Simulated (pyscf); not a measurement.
Thermochemistry of product channels of Cl–Al(Cl)–Cl (SMILES [Cl][Al]([Cl])[Cl]) + H₂C=CH₂ (SMILES C=C) on the singlet surface, in kcal/mol, from ωB97M-D3(BJ)/def2-TZVP energies (ideal gas, 1 atm, RRHO with modes under 100 cm⁻¹ raised to 100, one conformer, R ln 2 for chiral ones without a mode under 150 cm⁻¹). Structures and frequencies: ωB97X-D3(BJ)/def2-SVP in PySCF.

```csv
products,ΔE,ΔH(298 K),ΔG(600 K),ΔG(1200 K)
Cl–CH₂–CH₂–Al(Cl)–Cl (SMILES ClC[CH2][Al]([Cl])[Cl]),+8.9,+10.6,+31.6,+51.0
HCl (SMILES Cl) + H₂C=CH–Al(Cl)–Cl (SMILES C=[CH][Al]([Cl])[Cl]),+33.2,+31.6,+30.1,+27.3
```

In the conformer of Cl–CH₂–CH₂–Al(Cl)–Cl used here, the chlorine on carbon also coordinates to aluminium, which closes a four-membered ring. These are energies of the channels, which say nothing of barriers.
